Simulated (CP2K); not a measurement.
**C2H4O2 (1,3-dioxetane) at PM6**

Aim: the vertical singlet–triplet gap of C2H4O2 (1,3-dioxetane) at PM6, from 2 runs. 

The results are computed with CP2K 2026.2.

2 further runs of the same task are left out: 2 set aside as unsound or not needed.

**1. The structure to begin with**

C2H4O2: 8 atoms, total charge 0, spin state singlet. SMILES: `C1OCO1`. The coordinates come from a GFN2-xTB relaxation.

Bond lengths: C1–O2 1.412 Å, O2–C3 1.412 Å, C1–O4 1.413 Å, C3–O4 1.412 Å, C1–H5 1.099 Å, C1–H6 1.099 Å, C3–H7 1.099 Å, C3–H8 1.099 Å. Some angles: C1–O2–C3 87.0°, O2–C1–O4 93.0°, O2–C3–O4 93.0°, C1–O4–C3 87.0°, O2–C1–H5 113.1°, O2–C1–H6 113.1°, O4–C1–H5 113.2°, O4–C1–H6 113.1°, O2–C3–H7 113.1°, O2–C3–H8 113.2°.

**2. The energy at PM6**

Input file molecule.inp:

```
&GLOBAL
    PROJECT_NAME molecule
    RUN_TYPE ENERGY
    PRINT_LEVEL MEDIUM
&END GLOBAL
&FORCE_EVAL
    METHOD QS
    &DFT
        &QS
            METHOD PM6
            EPS_DEFAULT 1.0E-10
            &SE
                &COULOMB
                    CUTOFF [angstrom] 50
                    RC_RANGE [angstrom] 0
                &END COULOMB
                &EXCHANGE
                    CUTOFF [angstrom] 50
                    RC_RANGE [angstrom] 0
                &END EXCHANGE
            &END SE
        &END QS
        &POISSON
            PERIODIC NONE
            POISSON_SOLVER ANALYTIC
        &END POISSON
        &SCF
            SCF_GUESS ATOMIC
            EPS_SCF 1.0E-07
            MAX_SCF 80
            ADDED_MOS 4
            &DIAGONALIZATION
                ALGORITHM STANDARD
            &END DIAGONALIZATION
            &MIXING
                METHOD DIRECT_P_MIXING
                ALPHA 0.4
            &END MIXING
        &END SCF
        &PRINT
            &MOMENTS
                PERIODIC F
                REFERENCE COM
                MAX_MOMENT 1
            &END MOMENTS
            &MO ON
                ENERGIES T
                OCCUPATION_NUMBERS T
                NDIGITS 6
                &EACH
                    QS_SCF 0
                &END EACH
                ADD_LAST NUMERIC
            &END MO
            &HIRSHFELD OFF
            &END HIRSHFELD
        &END PRINT
    &END DFT
    # atoms, cell and kinds
    &SUBSYS
        # box in angstrom
        &CELL
            ABC 11.9 13.6 12.8
            PERIODIC NONE
        &END CELL
        &COORD
            C      5.926035     7.702260     6.039875
            O      4.986025     6.906410     6.731135
            C      5.973695     5.897090     6.760895
            O      6.913975     6.693020     6.070515
            H      5.605525     7.962520     5.021205
            H      6.215605     8.606980     6.592535
            H      5.683635     4.993020     6.207565
            H      6.294445     5.635820     7.778795
        &END COORD
    &END SUBSYS
&END FORCE_EVAL
```

Launch:

```bash
OMP_NUM_THREADS=1 cp2k.psmp -i molecule.inp > molecule.out 2>&1
```

What it wrote, cut to the lines that bear on the results:

```text
CP2K| version string:                                       CP2K version 2026.2
[...]
 GLOBAL| Method name                                                        CP2K
[...]
 GLOBAL| Run type                                                         ENERGY
[...]
                             - Atoms:                                          8
[...]
                             - Spherical basis functions:                     20
[...]
 Number of electrons:                                                         24
[...]
     1 P_Mix/Diag. 0.40E+00    0.0     0.73679544       -26.5864052281 -2.66E+01
[...]
    18 DIIS/Diag.  0.48E-07    0.0     0.00000007       -32.3663617756 -4.26E-14
  *** SCF run converged in    18 steps ***
  Core-core repulsion energy [eV]:                           1670.78677496849718
  Core Hamiltonian energy [eV]:                             -1457.57112822854037
  Two-electron integral energy [eV]:                        -2187.89828211466738
  Electronic energy [eV]:                                   -2551.52026928587384
  Total energy [eV]:                                         -880.73349431737677
  Atomic reference energy [eV]:                               878.66928085249720
  Heat of formation [kcal/mol]:                               -47.60189711359366
[...]
 SE_DIPOLE| Moment [Debye]          0.00069311      -0.00040587       0.00262714
 SE_DIPOLE| Derivative [a.u.]       0.00000000       0.00000000       0.00000000
 ENERGY| Total FORCE_EVAL ( QS ) energy [hartree]            -32.366361775649764
[...]
```

It took 0.46 s on 1 thread of Arm Neoverse N1, shared host; peak memory 0.14 GiB.

**3. The triplet**

Input file run.inp:

```
&FORCE_EVAL
 METHOD Quickstep
 &DFT
  MULTIPLICITY 3
  UKS T
  &QS
   METHOD PM6
   EPS_DEFAULT 1.0E-10
   &SE
    &COULOMB
     CUTOFF [angstrom] 50
     RC_RANGE [angstrom] 0
    &END COULOMB
    &EXCHANGE
     CUTOFF [angstrom] 50
     RC_RANGE [angstrom] 0
    &END EXCHANGE
   &END SE
  &END QS
  # cluster boundary conditions
  &POISSON
   PERIODIC NONE
   POISSON_SOLVER ANALYTIC
  &END POISSON
  # self-consistent field
  &SCF
   SCF_GUESS ATOMIC
   EPS_SCF 1.0E-07
   MAX_SCF 80
   &DIAGONALIZATION
    ALGORITHM STANDARD
   &END DIAGONALIZATION
   &MIXING
    METHOD DIRECT_P_MIXING
    ALPHA 0.4
   &END MIXING
  &END SCF
  # extra output
  &PRINT
   &MOMENTS
    PERIODIC F
    REFERENCE COM
    MAX_MOMENT 1
   &END MOMENTS
   &MO ON
    ENERGIES T
    OCCUPATION_NUMBERS T
    NDIGITS 6
    &EACH
     QS_SCF 0
    &END EACH
    ADD_LAST NUMERIC
   &END MO
   &HIRSHFELD OFF
   &END HIRSHFELD
  &END PRINT
 &END DFT
 &SUBSYS
  # box in angstrom
  &CELL
   ABC 11.9 13.6 12.8
   PERIODIC NONE
  &END CELL
  &COORD
   C      5.926035     7.702260     6.039875
   O      4.986025     6.906410     6.731135
   C      5.973695     5.897090     6.760895
   O      6.913975     6.693020     6.070515
   H      5.605525     7.962520     5.021205
   H      6.215605     8.606980     6.592535
   H      5.683635     4.993020     6.207565
   H      6.294445     5.635820     7.778795
  &END COORD
 &END SUBSYS
&END FORCE_EVAL

&GLOBAL
 PROJECT_NAME run
 RUN_TYPE ENERGY
 PRINT_LEVEL MEDIUM
&END GLOBAL
```

Launch:

```bash
OMP_NUM_THREADS=1 cp2k.psmp -i run.inp > run.out 2>&1
```

What it wrote, cut to the lines that bear on the results:

```text
CP2K| version string:                                       CP2K version 2026.2
[...]
 GLOBAL| Method name                                                        CP2K
[...]
 GLOBAL| Run type                                                         ENERGY
[...]
                             - Atoms:                                          8
[...]
                             - Spherical basis functions:                     20
[...]
 Number of electrons:                                                         13
[...]
     1 P_Mix/Diag. 0.40E+00    0.0     0.36838866       -26.5864052281 -2.66E+01
[...]
    69 DIIS/Diag.  0.19E-07    0.0     0.00000005       -32.2565602356  7.87E-09
  *** SCF run converged in    69 steps ***
  Core-core repulsion energy [eV]:                           1670.78677496849718
  Core Hamiltonian energy [eV]:                             -1449.43684822357682
  Two-electron integral energy [eV]:                        -2198.19113841573790
  Electronic energy [eV]:                                   -2548.53241743144599
  Total energy [eV]:                                         -877.74564246294869
  Atomic reference energy [eV]:                               878.66928085249720
  Heat of formation [kcal/mol]:                                21.29960894912542
[...]
 SE_DIPOLE| Moment [Debye]          0.00036287       0.00148914       0.00208790
 SE_DIPOLE| Derivative [a.u.]       0.00000000       0.00000000       0.00000000
 ENERGY| Total FORCE_EVAL ( QS ) energy [hartree]            -32.256560235596588
[...]
```

Run time: 0.65 s. Hardware: 1 thread of Arm Neoverse N1, shared host; peak memory 0.14 GiB.

**4. Outcome**

Level: PM6.

| quantity | value |
| --- | --- |
| singlet: total energy | -32.36636 Eh |
| singlet: dipole moment | 0.00 D |
| singlet: HOMO energy | -10.02 eV |
| singlet: LUMO energy | 0.74 eV |
| singlet: HOMO–LUMO gap | 10.76 eV |
| singlet: heat of formation | -47.6 kcal/mol |
| triplet: total energy | -32.25656 Eh |
| triplet: dipole moment | 0.00 D |
| triplet: HOMO energy (highest over α and β) | -6.99 eV |
| triplet: heat of formation | 21.3 kcal/mol |
| vertical energy of the triplet above the singlet | 2.988 eV |

**Reading.** At this shape the triplet lies 2.99 eV (69 kcal/mol) above the singlet.
